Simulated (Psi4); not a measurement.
Complex: C2H4 (SMILES C=C) (first 6 atoms) with C2H2 (SMILES C#C); geometry from B3LYP-D3(BJ)/def2-TZVP, rigid monomers moved along the line of their centres of mass till C2···H9 is 2.51 Å.
(charge 0, multiplicity 1):
```xyz
10

C     -0.38781    -0.56420    -0.41900
C      0.34346     0.54122    -0.43295
H      0.06642    -1.54772    -0.42256
H     -1.47053    -0.53077    -0.40563
H     -0.11075     1.52474    -0.43176
H      1.42618     0.50773    -0.44874
C      0.02208     0.01081     3.06391
C      0.03740     0.01908     4.26128
H      0.00952     0.00214     1.99865
H      0.04999     0.02778     5.32373
```

Calculation: SAPT0/jun-cc-pV(D+d)Z (Psi4).

**Question.** Give the four SAPT terms and the total, and say what mostly holds the pair together.

**Answer.** electrostatics -3.66, exchange 6.07, induction -1.28, dispersion -1.81, total -0.67 kcal/mol; the largest attraction is electrostatics.
